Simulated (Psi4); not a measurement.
# CH5AlN (SMILES [CH3][Al][NH2]): a chain of runs

We compute a geometry optimisation (doublet CH5AlN, UBP86-D3(BJ)/6-31G), then a single-point energy (singlet CH5AlN+, BP86-D3(BJ)/6-31G), then a structure relaxation (singlet CH5AlN+, BP86-D3(BJ)/6-31G) of CH5AlN. 

Program for the calculation: Psi4 1.11.

### 1 The system as given

CH5AlN: 8 atoms, total charge 0, spin state doublet. As SMILES, `[CH3][Al][NH2]`. The coordinates come from a PBE0-D4/def2-TZVP relaxation. This is one conformer, not always the lowest. The run starts from this shape.

Bond lengths: C1–Al2 1.970 Å, Al2–N3 1.778 Å, C1–H4 1.095 Å, C1–H5 1.094 Å, C1–H6 1.093 Å, N3–H7 1.007 Å, N3–H8 1.009 Å. Angles: C1–Al2–N3 117.6°, Al2–C1–H4 110.4°, Al2–C1–H5 110.4°, Al2–C1–H6 111.9°, Al2–N3–H7 125.1°, Al2–N3–H8 124.8°, H4–C1–H5 108.2°, H4–C1–H6 108.5°, H5–C1–H6 107.3°, H7–N3–H8 110.1°.

### 2 A structure relaxation at UBP86-D3(BJ)/6-31G (density fitting) (run 1)

input.dat

```
memory 1.6 GB

molecule geom {
  0 2
  C
  Al 1 1.96966
  N 2 1.777686 1 117.62599
  H 1 1.094579 2 110.44869 3 13.67782
  H 1 1.094379 4 108.20529 2 120.94079
  H 1 1.092698 5 107.28144 4 -116.89358
  H 3 1.007038 2 125.13355 1 179.19943
  H 3 1.009405 7 110.1045 2 179.89252
  units angstrom
  symmetry c1
}

set basis 6-31G
set reference uks

opt("bp86-d3bj")
print_variables()
```

The run is started by

```sh
$ psi4 input.dat output.dat -n 1
```

output.dat:

```text
Psi4 1.11 release

gradient() will perform analytic gradient computation.

   => Loading Basis Set <=

    Name: 6-31G
    Role: ORBITAL
    Keyword: BASIS

   => BP86-D3(BJ): Empirical Dispersion <=

        s6 =       1.000000
        s8 =       3.282200
        a1 =       0.394600
        a2 =       4.851600

         ---------------------------------------------------------
                                   SCF
                              UKS Reference
                        1 Threads,   1525 MiB Core
         ---------------------------------------------------------

  ==> Geometry <==

    Molecular point group: c1
    Full point group: C1

    Geometry (in Angstrom), charge = 0, multiplicity = 2:

       Center              X                  Y                   Z               Mass
    ------------   -----------------  -----------------  -----------------  -----------------
         C           -0.000420074533     0.452671665396    -1.676124202435    12.000000000000
         AL          -0.000420074533     0.452671665396     0.293535797565    26.981538530000
         N           -0.000420074533    -1.122346276732     1.117845203413    14.003074004430
[... 4 lines of this table left out ...]
         H           -0.010228540659    -2.016758477619     0.650053515882     1.007825032230

  Running in c1 symmetry.

  Rotational constants: A =      0.90600  B =      0.18850  C =      0.16069 [cm^-1]
  Rotational constants: A =  27161.34621  B =   5651.19981  C =   4817.40800 [MHz]
  Nuclear repulsion =   91.299514439875580

  Charge       = 0
  Multiplicity = 2
  Electrons    = 31
  Nalpha       = 16
  Nbeta        = 15

  ==> Algorithm <==

  SCF Algorithm Type is DF.
  DIIS enabled.
  MOM disabled.
  Fractional occupation disabled.
  Guess Type is SAD.
  Energy threshold   = 1.00e-08
  Density threshold  = 1.00e-08
  Integral threshold = 1.00e-12

  ==> Primary Basis <==

  Basis Set: 6-31G
    Blend: 6-31G
    Number of shells: 27
    Number of basis functions: 41
    Number of Cartesian functions: 41
    Spherical Harmonics?: false
    Max angular momentum: 1

  ==> DFT Potential <==

   => LibXC <=

    Version 7.1.2

   => Composite Functional: BP86-D3BJ2B <=

    BP86 GGA Exchange-Correlation Functional

    Deriv               =              1
    GGA                 =           TRUE
    Meta                =          FALSE

    Exchange Hybrid     =          FALSE
    MP2 Hybrid          =          FALSE

   => Exchange Functionals <=

    1.0000     XC_GGA_X_B88

   => Correlation Functionals <=

    1.0000     XC_GGA_C_P86

   => LibXC Density Thresholds  <==

    XC_GGA_C_P86:  1.00E-15
    XC_GGA_X_B88:  1.00E-15

   => Molecular Quadrature <=

    Radial Scheme          =       TREUTLER
    Pruning Scheme         =           NONE
    Nuclear Scheme         =       TREUTLER

    Blocking Scheme        =         OCTREE
    BS radius alpha        =              1
    Pruning alpha          =              1
    Radial Points          =             75
    Spherical Points       =            302
    Total Points           =         174117
    Total Blocks           =           1356
    Max Points             =            255
    Max Functions          =             41
    Weights Tolerance      =       1.00E-15

   => Loading Basis Set <=

    Name: (6-31G AUX)
    Role: JKFIT
    Keyword: DF_BASIS_SCF

  ==> Integral Setup <==

  DFHelper Memory: AOs need 0.007 GiB; user supplied 0.941 GiB.
  SCF_SUBTYPE=INCORE selected. In-core MEM_DF algorithm will be used.
  Using in-core AOs.

  ==> MemDFJK: Density-Fitted J/K Matrices <==

    J tasked:                   Yes
    K tasked:                    No
    wK tasked:                   No
    Memory [MiB]:               963
    Algorithm:                 Core
    Schwarz Cutoff:           1E-12
    Mask sparsity (%):       0.7139
    Fitting Condition:        1E-10

   => Auxiliary Basis Set <=

  Basis Set: (6-31G AUX)
    Blend: CC-PVDZ-JKFIT
    Number of shells: 129
    Number of basis functions: 417
    Number of Cartesian functions: 417
    Spherical Harmonics?: false
    Max angular momentum: 3

  Cached 100.0% of DFT collocation blocks in 0.177 [GiB].

  Minimum eigenvalue in the overlap matrix is 1.9418901474E-02.
  Reciprocal condition number of the overlap matrix is 4.1111805469E-03.
    Using symmetric orthogonalization.

  ==> Pre-Iterations <==

  SCF Guess: Superposition of Atomic Densities via on-the-fly atomic UHF (no occupation information).

   -------------------------
    Irrep   Nso     Nmo
   -------------------------
     A         41      41
   -------------------------
    Total      41      41
   -------------------------

  ==> Iterations <==

                           Total Energy        Delta E     RMS |[F,P]|

[... 2 lines left out ...]
   @DF-UKS iter   2:  -335.44110767656002    2.15086e+00   4.68530e-02 ADIIS/DIIS
[... 4 lines left out ...]
   @DF-UKS iter   7:  -338.27103628960896   -2.72441e-05   2.34019e-05 DIIS
[... 4 lines left out ...]
   @DF-UKS iter  12:  -338.27103711183258    1.24601e-09   8.59672e-09 DIIS
[... 12 lines left out ...]
   @S   Expected:                5.000000000E-01
[... 51 lines left out ...]
    One-Electron Energy =                -647.2323840536423631
[... 4 lines left out ...]
    Total Energy =                       -338.2710371118325838
[... 147 lines left out ...]
	                                 ==> Convergence Check <==
[... 149 lines left out ...]
                           Total Energy        Delta E     RMS |[F,P]|
[... 5 lines left out ...]
   @DF-UKS iter   4:  -338.27282530434161   -4.93665e-06   3.68520e-05 DIIS
[... 4 lines left out ...]
   @DF-UKS iter   9:  -338.27282659799067   -5.96856e-12   1.78078e-08 DIIS
[... 12 lines left out ...]
   @S^2 Observed:                7.524677519E-01
[... 14 lines left out ...]
    Nuclear Repulsion Energy =             89.8098478031640184
[... 4 lines left out ...]
    VV10 Nonlocal Energy =                  0.0000000000000000
[... 69 lines left out ...]
    Weights Tolerance      =       1.00E-15
[... 129 lines left out ...]
    Weights Tolerance      =       1.00E-15
[... 30 lines left out ...]
   @DF-UKS iter   3:  -338.27289124210034   -9.56190e-06   1.63004e-05 DIIS
[... 4 lines left out ...]
   @DF-UKS iter   8:  -338.27289150529043   -9.66338e-12   1.01074e-08 DIIS
[... 12 lines left out ...]
   @S^2 Observed:                7.525027098E-01
[... 14 lines left out ...]
    Nuclear Repulsion Energy =             89.5870299427229924
[... 4 lines left out ...]
    VV10 Nonlocal Energy =                  0.0000000000000000
[... 69 lines left out ...]
    Weights Tolerance      =       1.00E-15
[... 129 lines left out ...]
    Weights Tolerance      =       1.00E-15
[... 35 lines left out ...]
   @DF-UKS iter   3:  -338.27290073863719   -1.08326e-06   7.64932e-06 DIIS
[... 4 lines left out ...]
   @DF-UKS iter   8:  -338.27290079907681   -1.59162e-12   3.91195e-09 DIIS
[... 12 lines left out ...]
   @S   Expected:                5.000000000E-01
[... 14 lines left out ...]
    One-Electron Energy =                -643.7951690814031735
[... 4 lines left out ...]
    Total Energy =                       -338.2729007990768082
[... 116 lines left out ...]
	                                 ==> Convergence Check <==
[... 101 lines left out ...]
                           Total Energy        Delta E     RMS |[F,P]|
[... 5 lines left out ...]
   @DF-UKS iter   4:  -338.27290235962670   -9.21506e-09   6.44239e-07 DIIS
[... 4 lines left out ...]
  Energy and wave function converged.
[... 12 lines left out ...]
   @S   Observed:                5.000000000E-01
[... 14 lines left out ...]
    Two-Electron Energy =                 248.8189985998305360
[... 27 lines left out ...]
 Dipole X            :         -0.0092957            0.0107561            0.0014604
[... 94 lines left out ...]
	Measures of convergence in internal coordinates in au.
[... 112 lines left out ...]
   @DF-UKS iter   0:  -338.27270304236367   -3.38273e+02   1.74301e-04
[... 4 lines left out ...]
   @DF-UKS iter   5:  -338.27290325796974   -5.10454e-11   4.99866e-08 DIIS
[... 12 lines left out ...]
   @S^2 Expected:                7.500000000E-01
[... 48 lines left out ...]
  @DF-UKS Final Energy:  -338.27290325797361
[... 7 lines left out ...]
    Empirical Dispersion Energy =          -0.0076100155523650
[... 27 lines left out ...]
 Dipole Z            :          3.6295043           -3.5877582            0.0417461
[... 25 lines left out ...]
  Nuclear repulsion =   89.572666839245343

   => Molecular Quadrature <=

    Radial Scheme          =       TREUTLER
    Pruning Scheme         =           NONE
    Nuclear Scheme         =       TREUTLER

    Blocking Scheme        =         OCTREE
    BS radius alpha        =              1
    Pruning alpha          =              1
    Radial Points          =             75
    Spherical Points       =            302
    Total Points           =         174222
    Total Blocks           =           1348
    Max Points             =            256
    Max Functions          =             41
    Weights Tolerance      =       1.00E-15

  -Total Gradient:
     Atom            X                  Y                   Z
    ------   -----------------  -----------------  -----------------
       1       -0.000039033637    -0.000038162007    -0.000139578530
       2       -0.000015643986    -0.000043362432     0.000094373615
       3        0.000018907253    -0.000070619774    -0.000054372840
[... 4 lines of this table left out ...]
       8       -0.000003858334    -0.000004393292     0.000008471219

	total time  =          0 seconds =       0.00 minutes

    			-----------------------------------------

    			 OPTKING 3.0: for geometry optimizations

    			        with contributions from

    			-----------------------------------------

	                            ===> Fragment 1 <==

	 Z (Atomic Numbers)          Masses                          Geom
	       6.000000            12.000000         -0.00036951  0.88457529 -3.22234308
	      13.000000            26.981539         -0.00036951  0.88457529  0.58385896
	       7.000000            14.003074         -0.00036951 -2.19708238  2.11486993
[... 4 lines of this table left out ...]
	       1.000000             1.007825         -0.01944750 -3.88484414  1.16838982

	 - Coordinate -           - BOHR/RAD -       - ANG/DEG -
	 R(1,2)           =         3.806202           2.014155
	 R(1,4)           =         2.090675           1.106338
	 R(1,5)           =         2.089195           1.105554
[... 18 lines of this table left out ...]
	 D(3,2,1,6)       =         2.289941         131.203976

	        --- Internal Coordinate Step in ANG or DEG, aJ/ANG or AJ/DEG ---
	-------------------------------------------------------------------------------
	           Coordinate      Previous         Force          Change          New
	           ----------      --------        ------          ------        ------
	               R(1,2)       2.01416       -0.00029        0.00005       2.01420
	               R(1,4)       1.10634        0.00027        0.00012       1.10646
	               R(1,5)       1.10555       -0.00001       -0.00008       1.10547
[... 18 lines of this table left out ...]
	           D(3,2,1,6)     131.20398       -0.00000       -2.00204     129.20194
	-------------------------------------------------------------------------------

	                                 ==> Convergence Check <==

	Measures of convergence in internal coordinates in au.

	Criteria marked as inactive (o), active & met (*), and active & unmet ( ).

	----------------------------------------------------------------------------------------------
	   Step    Total Energy     Delta E     Max Force     RMS Force      Max Disp      RMS Disp
	----------------------------------------------------------------------------------------------
	  Convergence Criteria     1.00e-06 *    3.00e-04 *             o    1.20e-03 *             o
	----------------------------------------------------------------------------------------------
	     6    -338.27290326   -8.98e-07 *    7.36e-05 *    3.26e-05 o    3.49e-02      1.26e-02 o  ~
	----------------------------------------------------------------------------------------------

Next Geometry in Ang
	Fragment 1 (Ang)

	    C   0.0033358285   0.4680458417  -1.7041422966
	   Al   0.0188066796   0.4698633483   0.3100018628
	    N  -0.0030675029  -1.1615421166   1.1183129384
[... 4 lines of this table left out ...]
	    H  -0.0303913388  -2.0534118028   0.6155812200

    Final optimized geometry and variables:
    Molecular point group: c1
    Full point group: C1

    Geometry (in Angstrom), charge = 0, multiplicity = 2:

    C
    AL            1    2.014155
    N             2    1.820909      1  116.418834
    H             1    1.106338      2  109.940920      3   10.636160
    H             1    1.105554      4  108.866098      2  120.762353
    H             1    1.104261      5  107.972017      4 -118.176223
    H             3    1.021385      2  124.206600      1  179.293787
    H             3    1.024027      7  111.497408      2  179.980063

  Variable Map:
  ----------------------------------------------------------------------------
  "BP86-D3(BJ) DISPERSION CORRECTION ENERGY" =>      -0.007610015552
  "CURRENT ENERGY"                           =>    -338.272903257974
  "CURRENT REFERENCE ENERGY"                 =>    -338.272903257974
  "DD SOLVATION ENERGY"                      =>       0.000000000000
  "DFT FUNCTIONAL TOTAL ENERGY"              =>    -338.265293242421
  "DFT TOTAL ENERGY"                         =>    -338.272903257974
  "DFT VV10 ENERGY"                          =>       0.000000000000
  "DFT XC ENERGY"                            =>     -32.846342983602
  "DISPERSION CORRECTION ENERGY"             =>      -0.007610015552
  "GRID ELECTRONS ALPHA"                     =>      16.000004412356
  "GRID ELECTRONS BETA"                      =>      15.000004650051
  "GRID ELECTRONS TOTAL"                     =>      31.000009062408
  "NUCLEAR REPULSION ENERGY"                 =>      89.572666839245
  "ONE-ELECTRON ENERGY"                      =>    -643.818323726009
  "OPTIMIZATION ITERATIONS"                  =>       6.000000000000
  "PCM POLARIZATION ENERGY"                  =>       0.000000000000
  "PE ENERGY"                                =>       0.000000000000
  "SCF ITERATION ENERGY"                     =>    -338.272903257974
  "SCF ITERATIONS"                           =>       7.000000000000
  "SCF TOTAL ENERGY"                         =>    -338.272903257974
  "TWO-ELECTRON ENERGY"                      =>     248.826706627944
  "XC GRID RADIAL POINTS"                    =>      75.000000000000
  "XC GRID SPHERICAL POINTS"                 =>     302.000000000000
  "XC GRID TOTAL POINTS"                     =>  174222.000000000000

  Array Variable Map:
  ----------------------------------------------------------------------------
  "-D GRADIENT"                              =>       0.000000404084 ... 0.000088648518 8 by 3
  "BP86-D3(BJ) DISPERSION CORRECTION GRADIENT" =>       0.000000404084 ... 0.000088648518 8 by 3
  "CURRENT DIPOLE"                           =>       0.001454310917 ... 0.041746104890 1 by 3
  "CURRENT GRADIENT"                         =>      -0.000039033637 ... 0.000008471219 8 by 3
  "DFT TOTAL GRADIENT"                       =>      -0.000039033637 ... 0.000008471219 8 by 3
  "DISPERSION CORRECTION GRADIENT"           =>       0.000000404084 ... 0.000088648518 8 by 3
  "SCF DIPOLE"                               =>       0.001454310917 ... 0.041746104890 1 by 3
  "SCF TOTAL ENERGIES"                       =>    -338.272703042364 ... -338.272903257974 1 by 8
  "SCF TOTAL GRADIENT"                       =>      -0.000039033637 ... 0.000008471219 8 by 3

    Psi4 run time: 0:00:18.02

[set-up sections that repeat, and orbital energies of the middle runs, are left out above]
```

The script printed:

```text
Optimizer: Optimization complete!
```

It took 19 s on 1 thread of Intel Xeon 6975P-C (Granite Rapids), shared host; peak memory 0.43 GiB.

Step by step:

| step | energy from the first frame kept (eV) | largest force (eV/Å) |
| --- | --- | --- |
| 0 | 0.0000 | 0.9157 |
| 1 | -0.0487 | 0.2138 |
| 2 | -0.0505 | 0.0806 |
| 3 | -0.0507 | 0.0194 |
| 4 | -0.0508 | 0.0116 |
| 5 | -0.0508 | 0.0077 |

After the run. Bond lengths: C1–Al2 2.014 Å, Al2–N3 1.821 Å, C1–H4 1.106 Å, C1–H5 1.106 Å, C1–H6 1.104 Å, N3–H7 1.021 Å, N3–H8 1.024 Å. Angles: C1–Al2–N3 116.4°, Al2–C1–H4 109.9°, Al2–C1–H5 110.2°, Al2–C1–H6 110.9°, Al2–N3–H7 124.2°, Al2–N3–H8 124.3°, H4–C1–H5 108.9°, H4–C1–H6 109.0°, H5–C1–H6 108.0°, H7–N3–H8 111.5°.

### 3 The singlet cation: the energy at BP86-D3(BJ)/6-31G (density fitting) (run 2)

ch5aln.inp

```
memory 1600 MB

molecule molecule1 {
  1 1
  C
  Al 1 r2
  N 2 r3 1 a3
  H 1 r4 2 a4 3 d4
  H 1 r5 4 a5 2 d5
  H 1 r6 5 a6 4 d6
  H 3 r7 2 a7 1 d7
  H 3 r8 7 a8 2 d8

  r2 = 2.014155
  r3 = 1.820909
  a3 = 116.41885
  r4 = 1.106338
  a4 = 109.94094
  d4 = 10.6362
  r5 = 1.105554
  a5 = 108.86604
  d5 = 120.7624
  r6 = 1.104261
  a6 = 107.97204
  d6 = -118.17614
  r7 = 1.021384
  a7 = 124.20662
  d7 = 179.29379
  r8 = 1.024027
  a8 = 111.49743
  d8 = 179.98011
  symmetry c1
}

set {
  basis 6-31G
}

e_tot, wfn = energy('bp86-d3bj', return_wfn=True)
```

The run is started by

```sh
$ psi4 -i ch5aln.inp -o ch5aln.out -n 1
```

ch5aln.out (excerpt; [...] marks lines left out):

```text
[...]
  Running in c1 symmetry.
[...]
  Nuclear repulsion =   89.572665945618013
[...]
  Multiplicity = 1
[...]
  Nalpha       = 15
  Nbeta        = 15
[...]
    Number of basis functions: 41
[...]
   @DF-RKS iter   1:  -337.37367858008810    2.47855e-01   2.70019e-02 ADIIS/DIIS
[...]
   @DF-RKS iter  10:  -338.00427256846717   -5.34828e-09   2.35032e-07 DIIS
[...]
    Orbital Energies [Eh]
    ---------------------
    Doubly Occupied:
       1A    -55.724112     2A    -14.208042     3A    -10.116184
       4A     -4.227812     5A     -2.833534     6A     -2.831339
       7A     -2.826085     8A     -0.952146     9A     -0.822763
      10A     -0.630065    11A     -0.599677    12A     -0.557574
      13A     -0.553048    14A     -0.496670    15A     -0.421510
[...]
  @DF-RKS Final Energy:  -338.00427256846717
   => Energetics <=
    Nuclear Repulsion Energy =             89.5726659456180130
    One-Electron Energy =                -636.2889318199778472
    Two-Electron Energy =                 241.2739864723737639
    DFT Exchange-Correlation Energy =     -32.5543831511220318
    Empirical Dispersion Energy =          -0.0076100153590868
    VV10 Nonlocal Energy =                  0.0000000000000000
    Total Energy =                       -338.0042725684671723
[...]
 Multipole Moments:
 ------------------------------------------------------------------------------------
     Multipole            Electronic (a.u.)      Nuclear  (a.u.)        Total (a.u.)
 ------------------------------------------------------------------------------------
 L = 1.  Multiply by 2.5417464519 to convert [e a0] to [Debye]
 Dipole X            :          0.0001360            0.0098176            0.0099536
 Dipole Y            :          2.9492673           -2.2599927            0.6892745
 Dipole Z            :          4.0661668           -3.5877594            0.4784074
 Magnitude           :                                                    0.8390901
[...]
```

Wall time 4.5 s (1 thread of Intel Xeon 6975P-C (Granite Rapids), shared host); peak memory 0.4 GiB.

(Continued in part 2 of 2.)
